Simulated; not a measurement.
The input, for the program:

```yaml
crystal:
  periodic: [false, false, false]
  atoms:
    - {symbol: Li, position_ang: [0.000000, 0.000000, 0.000000]}
    - {symbol: Li, position_ang: [0.000000, 0.000000, 2.737000]}
basis:
  gaussian: {orbitals: 6-31G}
total_charge: -1
magnetization: {spin_polarized: true, initial_magnetization: 1}
hamiltonian: {xc: hf}
scf: {lower_state_search: full}
output: {forces: true, orbitals: {seedname: orbitals}}
```

```sh
$ dft run in.yaml --threads 1 --pin off --events-out ev --progress --plain --max-ram 2393MiB
```

Log:

```
252 factors; integrals over basis functions are off by at most 8.0e-5 eV
mean field evaluation 1: about -404.0709 eV, gradient 1.7e0 eV
mean field evaluation 2: about -404.0769 eV, gradient 1.8e0 eV
mean field evaluation 4: about -404.4082 eV, gradient 1.1e0 eV
mean field evaluation 8: about -404.6389 eV, gradient 1.7e-3 eV
mean field evaluation 16: about -401.5733 eV, gradient 5.0e0 eV
mean field evaluation 32: about -399.4264 eV, gradient 3.2e0 eV
mean field evaluation 64: about -404.2414 eV, gradient 1.3e0 eV
mean field evaluation 96: about -404.4576 eV, gradient 9.0e-1 eV
mean field -404.63890162 eV, -14.8702053606 hartree, gradient 1.6e-5 eV, S^2 1.232224; 4 other end points of the search recorded, 0 dependent functions left out
the calculation of the forces begins
reference -404.63890162 eV, -14.8702053606 hartree; 4, 3 occupied and 14, 15 virtual orbitals, 252 factors
Total energy: -404.63890162 eV, -14.8702053606 hartree
Atom 0 at     0.000000     0.000000     0.000000 Å, force     0.000000    -0.000000    -0.619065 eV/Å
Atom 1 at     0.000000     0.000000     2.737000 Å, force    -0.000000     0.000000     0.619065 eV/Å
Dipole moment:    -0.000000    -0.000000    -0.000000 e Å
```

Forces (eV/Å):
```
Li   0.000  0.000 -0.619
Li   0.000  0.000  0.619
```

Ran on 1 thread of Arm Neoverse V1, shared host: 0.15 s wall, 0.19 GiB peak host memory.
